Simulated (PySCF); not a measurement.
**H2S2 (SMILES SS): a chain of runs**

Aim: a structure relaxation (HF/cc-pV(D+d)Z), then the harmonic vibrations, then a single-point energy (DF-CCSD(T)/STO-6G), then the excited states (EOM-CCSD/pcSseg-1) of H2S2. 

The calculation is run with PySCF 2.14.0.

### 1 The structure to begin with

H2S2: 4 atoms, total charge 0, spin state singlet. As SMILES, `SS`. Geometry: a rough force-field guess. The run starts from this shape.

Bond lengths: S1–S2 2.110 Å, S1–H3 1.373 Å, S2–H4 1.300 Å. Angles: S1–S2–H4 100.0°, S2–S1–H3 95.6°.

### 2 A geometry optimisation at HF/cc-pV(D+d)Z (density fitting with def2-universal-jkfit) (run 1)

File input.xyz:

```xyz
4

S      0.848600    -0.831300     0.184900
S      0.072600     1.124200     0.027500
H     -0.243200    -1.357100     0.831200
H     -0.622500     1.003900    -1.063900
```

File calc.py:

```python
from pyscf import gto
from pyscf.geomopt.geometric_solver import kernel as optimise

system = gto.Mole()
system.atom = 'input.xyz'
system.charge = 0
system.verbose = 3
system.basis = 'cc-pv(d+d)z'
system.max_memory = 1860
system.build()

calc0 = system.RHF()
calc0 = calc0.density_fit(auxbasis='def2-universal-jkfit')
converged, mol_eq = optimise(calc0, maxsteps=100)
print('converged:', converged)
print(mol_eq.tostring())

calc0.reset(mol_eq)
system = mol_eq
calc0.kernel()
etot = calc0.e_tot
print(f'total energy: {etot:.8f} hartree')
```

Started as:

```sh
$ OMP_NUM_THREADS=1 python calc.py
```

Standard output:

```text
maxiter                   100
----------------------------------------------------------
Custom engine selected.
Bonds will be generated from interatomic distances less than 1.20 times sum of covalent radii
12 internal coordinates being used (instead of 12 Cartesians)
Internal coordinate system (atoms numbered from 1):
Distance 1-2
Distance 1-3
Distance 2-4
Angle 2-1-3
Angle 1-2-4
Dihedral 3-1-2-4
Translation-X 1-4
Translation-Y 1-4
Translation-Z 1-4
Rotation-A 1-4
Rotation-B 1-4
Rotation-C 1-4
> ===== Optimization Info: ====
> Job type: Energy minimization
> Maximum number of optimization cycles: 100
> Initial / maximum trust radius (Angstrom): 0.100 / 0.300
> Convergence Criteria:
> Will converge when all 5 criteria are reached:
>  |Delta-E| < 1.00e-06
>  RMS-Grad  < 3.00e-04
>  Max-Grad  < 4.50e-04
>  RMS-Disp  < 1.20e-03
>  Max-Disp  < 1.80e-03
> === End Optimization Info ===

[... 8 lines left out ...]
WARN: Mole.unit (angstrom) is changed to Bohr
[... 1 line left out ...]
converged SCF energy = -796.229264213656
[... 8 lines left out ...]
Step    0 : Gradient = 2.542e-02/2.920e-02 (rms/max) Energy = -796.2292642137
[... 9 lines left out ...]
converged SCF energy = -796.231648599917
[... 18 lines left out ...]
converged SCF energy = -796.231822595028
[... 18 lines left out ...]
converged SCF energy = -796.231833933445
[... 18 lines left out ...]
converged SCF energy = -796.231834062581
[... 10 lines left out ...]
Converged! =D
[... 1 line left out ...]
converged: True
S           0.79766140       -0.81446974        0.16800699
S           0.07297252        1.11459819        0.05398525
H          -0.20970674       -1.36665815        0.84890362
H          -0.60542718        1.00622970       -1.09119585
converged SCF energy = -796.231834062559
total energy: -796.23183406 hartree
```

Run time: 3.3 s. Hardware: 1 thread of Arm Neoverse V1, shared host; peak memory 0.17 GiB.

Step by step:

```csv
step,energy from the first frame kept (eV),largest force (eV/Å)
0,0.0000,1.5016
1,-0.0649,0.3935
2,-0.0696,0.0986
3,-0.0699,0.0125
4,-0.0699,0.0019
```

After the run. Bond lengths: S1–S2 2.064 Å, S1–H3 1.335 Å, S2–H4 1.335 Å. Angles: S1–S2–H4 98.6°, S2–S1–H3 98.6°.

### 3 The harmonic vibrations at HF/cc-pV(D+d)Z (density fitting with def2-universal-jkfit) (run 2)

File start.xyz:

```xyz
4
H2S2
S      0.388032    -0.954466     0.064084
S     -0.336656     0.974602    -0.049938
H     -0.619270    -1.506711     0.745064
H     -1.015099     0.866134    -1.195066
```

File job.py:

```python
# SS
from pyscf import gto, scf, symm
from pyscf.hessian import thermo

molecule = gto.M(
    atom='start.xyz',
    verbose=3,
    basis='cc-pv(d+d)z',
    max_memory=1860,
)

hf = scf.RHF(molecule)
hf = hf.density_fit(auxbasis='def2-universal-jkfit')
hf.kernel()

energy = hf.e_tot
print('E = %.10f Eh' % energy)
hess = hf.Hessian().kernel()
modes = thermo.harmonic_analysis(molecule, hess)
thermo.dump_normal_mode(molecule, modes)
symm.geom.TOLERANCE = 1e-3  # for the symmetry number
th = thermo.thermo(hf, modes['freq_au'], 298.15, 101325)
thermo.dump_thermo(molecule, th)
```

Started as:

```sh
$ OMP_NUM_THREADS=1 python job.py
```

Standard output:

```text
converged SCF energy = -796.231834063629
E = -796.2318340636 Eh
Mode                                 0                   1                   2
Irrep
Freq [cm^-1]                      456.2793            553.1268            981.4111
Reduced mass [au]                   1.0494             27.0389              1.0387
Force const [Dyne/A]                0.1287              4.8740              0.5894
Char temp [K]                     656.4843            795.8263           1412.0321
Normal mode                   x     y     z       x     y     z       x     y     z
       0   S                 0.01  0.01  0.02   -0.04  0.12 -0.01   -0.01  0.00  0.02
       1   S                 0.02 -0.00 -0.01    0.04 -0.12  0.01    0.01 -0.01 -0.02
       2   H                -0.31 -0.17 -0.59    0.01  0.05  0.02    0.32 -0.61  0.03
       3   H                -0.57 -0.17  0.35    0.05 -0.03 -0.01   -0.18  0.67  0.01
Mode                                 3                   4                   5
Irrep
Freq [cm^-1]                      988.6281           2848.6543           2849.6885
Reduced mass [au]                   1.0688              1.0394              1.0393
Force const [Dyne/A]                0.6155              4.9693              4.9728
Char temp [K]                    1422.4158           4098.5793           4100.0673
Normal mode                   x     y     z       x     y     z       x     y     z
       0   S                 0.03 -0.01  0.00    0.02  0.01 -0.01   -0.02 -0.01  0.01
       1   S                -0.01 -0.03 -0.01    0.01  0.00  0.02    0.01  0.00  0.02
       2   H                -0.30  0.61  0.00   -0.53 -0.27  0.35    0.53  0.28 -0.35
       3   H                -0.20  0.65  0.03   -0.35 -0.07 -0.60   -0.35 -0.07 -0.59
temperature 298.1500 [K]
pressure 101325.00 [Pa]
Rotational constants [GHz] 149.35104 6.91417 6.91129
Symmetry number 2
Zero-point energy (ZPE) 0.01977 [Eh]   51904.699 [J/mol]
                           tot       elec      trans        rot        vib
Entropy [J/mol/K]       250.868      0.000    161.024     83.512      6.333
Cv [J/mol/K]             38.619      0.000     12.472     12.472     13.675
Cp [J/mol/K]             46.933      0.000     20.786     12.472     13.675
Internal energy [J/mol]                      3718.434   3718.434  53281.246
Internal energy [Eh]   -796.20871  -796.23183
Enthalpy [J/mol]                             6197.391   3718.434  53281.246
Enthalpy [Eh]          -796.20776
Gibbs free energy [J/mol]                  -41811.787 -21180.613  51393.154
Gibbs free energy [Eh] -796.23625
```

Run time: 6.3 s. Hardware: 1 thread of Arm Neoverse V1, shared host; peak memory 0.27 GiB.

### 4 A single-point energy at DF-CCSD(T)/STO-6G (sfX2C, density fitting) (run 3)

File input.py:

```python
from pyscf import gto, cc

system = gto.M(
    atom=[
    ('S', (0.797661, -0.814470, 0.168007)),
    ('S', (0.072973, 1.114598, 0.053985)),
    ('H', (-0.209707, -1.366658, 0.848904)),
    ('H', (-0.605427, 1.006230, -1.091196)),
],
    basis='sto-6g',
    max_memory=1860,
    charge=0,
    cart=True,
    verbose=3,
)

mf = system.RHF()
mf = mf.sfx2c1e()
mf = mf.density_fit()
mf.kernel()

mycc = cc.CCSD(mf).density_fit()
mycc.kernel()
e_t = mycc.ccsd_t()
e_tot = mycc.e_tot + e_t
print('E(%s) = %.9f' % ('DF-CCSD(T)', e_tot))
mf.analyze()
```

Started as:

```sh
$ OMP_NUM_THREADS=1 python input.py
```

Standard output:

```text
WARN: Even tempered Gaussians are generated as DF auxbasis for  H S

converged SCF energy = -795.33929387622
E(RCCSD) = -795.4094316316559  E_corr = -0.07013775543573357
RCCSD(T) correction = -0.000308296575570014
E(DF-CCSD(T)) = -795.409739928
**** MO energy ****
MO #1   energy= -92.1174136920199  occ= 2
MO #2   energy= -92.1174055971888  occ= 2
MO #3   energy= -8.73510485616457  occ= 2
MO #4   energy= -8.73368595306153  occ= 2
MO #5   energy= -6.33640890197845  occ= 2
MO #6   energy= -6.3348879095748   occ= 2
MO #7   energy= -6.33325630569089  occ= 2
MO #8   energy= -6.33239272271128  occ= 2
MO #9   energy= -6.32934036513458  occ= 2
MO #10  energy= -6.3293336881155   occ= 2
MO #11  energy= -0.966181343036911 occ= 2
MO #12  energy= -0.793792837117024 occ= 2
MO #13  energy= -0.501106709432678 occ= 2
MO #14  energy= -0.445334832376763 occ= 2
MO #15  energy= -0.350720120070915 occ= 2
MO #16  energy= -0.278933242674545 occ= 2
MO #17  energy= -0.274895083842123 occ= 2
MO #18  energy= 0.333242033519743  occ= 0
MO #19  energy= 0.494505687395443  occ= 0
MO #20  energy= 0.496033286387531  occ= 0
 ** Mulliken atomic charges  **
charge of    0S =      0.04830
charge of    1S =      0.04829
charge of    2H =     -0.04829
charge of    3H =     -0.04829
Dipole moment(X, Y, Z, Debye): -1.04901, -0.41120, -0.28897
```

Wall time 1.1 s (1 thread of Arm Neoverse V1, shared host); peak memory 0.12 GiB.

### 5 The excited states at EOM-CCSD/pcSseg-1 (sfX2C, root kind ee, spin of roots singlet) (run 4)

File geometry.xyz:

```xyz
4
H2S2
S      0.797661    -0.814470     0.168007
S      0.072973     1.114598     0.053985
H     -0.209707    -1.366658     0.848904
H     -0.605427     1.006230    -1.091196
```

File input.py:

```python
import numpy
from pyscf import gto, scf, cc

mol = gto.M(
    atom='geometry.xyz',
    max_memory=1860,
    spin=0,
    basis='pcsseg-1',
    verbose=4,
)

mf = scf.RHF(mol)
mf = mf.x2c()
mf.kernel()

mycc = cc.CCSD(mf, frozen=10)
mycc.kernel()
etot = mycc.e_tot
print(f'total energy: {etot:.8f} hartree')

e, vec = mycc.eomee_ccsd_singlet(nroots=3)
roots = numpy.atleast_1d(e) * 27.211386
print('EOM-EE-CCSD roots (eV)')
for i, w in enumerate(roots, 1):
    print('%3d %10.4f' % (i, w))
```

Started as:

```sh
$ OMP_NUM_THREADS=1 python input.py
```

Standard output:

```text
PySCF version 2.14.0

[INPUT] num. atoms = 4
[INPUT] num. electrons = 34
[INPUT] charge = 0
[INPUT] spin (= nelec alpha-beta = 2S) = 0
[INPUT] symmetry False subgroup None
[INPUT] Mole.unit = angstrom
[INPUT] Symbol           X                Y                Z      unit          X                Y                Z       unit  Magmom
[INPUT]  1 S      0.797661000000  -0.814470000000   0.168007000000 AA    1.507360830247  -1.539125236675   0.317487217010 Bohr   0.0
[INPUT]  2 S      0.072973000000   1.114598000000   0.053985000000 AA    0.137898984488   2.106284958988   0.102016864835 Bohr   0.0
[INPUT]  3 H     -0.209707000000  -1.366658000000   0.848904000000 AA   -0.396288796404  -2.582609325946   1.604196066048 Bohr   0.0
[INPUT]  4 H     -0.605427000000   1.006230000000  -1.091196000000 AA   -1.144091218417   1.901499118321  -2.062061588221 Bohr   0.0

nuclear repulsion = 84.9518720868584
number of shells = 26
number of NR pGTOs = 108
number of NR cGTOs = 58
basis = pcsseg-1
ecp = {}

[... 41 lines left out ...]
converged SCF energy = -798.109904432396
[... 12 lines left out ...]
Init t2, MP2 energy = -798.378210566613  E_corr(MP2) -0.26830613421721
[... 12 lines left out ...]
CCSD converged
[... 1 line left out ...]
total energy: -798.41178645 hartree
[... 1 line left out ...]
******** <class 'pyscf.cc.eom_rccsd.EOMEESinglet'> ********
max_space = 20
max_cycle = 50
conv_tol = 1e-07
partition = None
EOM-CCSD root 0 E = 0.1933759586909489  qpwt = 0.947394  conv = True
EOM-CCSD root 1 E = 0.193864132508219  qpwt = 0.940858  conv = True
EOM-CCSD root 2 E = 0.2479975044062361  qpwt = 0.950928  conv = True
EOM-EE-CCSD roots (eV)
  1     5.2620
  2     5.2753
  3     6.7484
```

It took 5.7 s on 1 thread of Arm Neoverse V1, shared host; peak memory 0.17 GiB.

The roots found:

```csv
excited state,energy (eV)
1,5.262
2,5.275
3,6.748
```

### 6 Summary of results

| quantity | value |
| --- | --- |
| run 1, HF/cc-pV(D+d)Z: total energy at the end | -796.23183 Eh |
| run 1, HF/cc-pV(D+d)Z: dipole moment | 1.44 D |
| run 1, HF/cc-pV(D+d)Z: HOMO energy | -10.35 eV |
| run 1, HF/cc-pV(D+d)Z: LUMO energy | 3.12 eV |
| run 1, HF/cc-pV(D+d)Z: HOMO–LUMO gap | 13.47 eV |
| run 2, HF/cc-pV(D+d)Z: lowest harmonic wavenumber | 456 cm⁻¹ |
| run 2, HF/cc-pV(D+d)Z: highest harmonic wavenumber | 2850 cm⁻¹ |
| run 2, HF/cc-pV(D+d)Z: zero-point energy | 51.9 kJ/mol |
| run 2, HF/cc-pV(D+d)Z: ideal-gas entropy at 298.15 K (symmetry number 2 as used) | 60.0 cal/(mol K) |
| run 3, DF-CCSD(T)/STO-6G: total energy | -795.40974 Eh |
| run 3, DF-CCSD(T)/STO-6G: dipole moment (Hartree–Fock density) | 1.16 D |
| run 3, DF-CCSD(T)/STO-6G: HOMO energy (Hartree–Fock orbitals) | -7.48 eV |
| run 3, DF-CCSD(T)/STO-6G: LUMO energy (Hartree–Fock orbitals) | 9.07 eV |
| run 3, DF-CCSD(T)/STO-6G: HOMO–LUMO gap (Hartree–Fock orbitals) | 16.55 eV |
| run 3, DF-CCSD(T)/STO-6G: correlation energy | -70.4 mEh |
| run 3, DF-CCSD(T)/STO-6G: (T) correction | -0.31 mEh |
| run 3, DF-CCSD(T)/STO-6G: T1 diagnostic | 0.004 |
| run 4, EOM-CCSD/pcSseg-1: ground-state or mean-field energy | -798.41179 Eh |
| run 4, EOM-CCSD/pcSseg-1: dipole moment (Hartree–Fock density) | 1.62 D |
| run 4, EOM-CCSD/pcSseg-1: HOMO energy (Hartree–Fock orbitals) | -10.49 eV |
| run 4, EOM-CCSD/pcSseg-1: LUMO energy (Hartree–Fock orbitals) | 2.86 eV |
| run 4, EOM-CCSD/pcSseg-1: HOMO–LUMO gap (Hartree–Fock orbitals) | 13.35 eV |
| run 4, EOM-CCSD/pcSseg-1: correlation energy (10 core orbitals frozen) | -301.9 mEh |
| run 4, EOM-CCSD/pcSseg-1: T1 diagnostic | 0.009 |
| run 4, EOM-CCSD/pcSseg-1: lowest singlet excitation energy | 5.26 eV |

**Reading.** The optimisation (run 1, HF/cc-pV(D+d)Z) took 4 steps and changed the energy by -0.070 eV. All 6 modes (run 2, HF/cc-pV(D+d)Z) are real, so the shape is a minimum at this level. The triples (run 3, DF-CCSD(T)/STO-6G) make up 0.4 % of the correlation energy. Mulliken charges (run 4, EOM-CCSD/pcSseg-1) of the mean-field density run from -0.14 on S1 to +0.14 on H3.
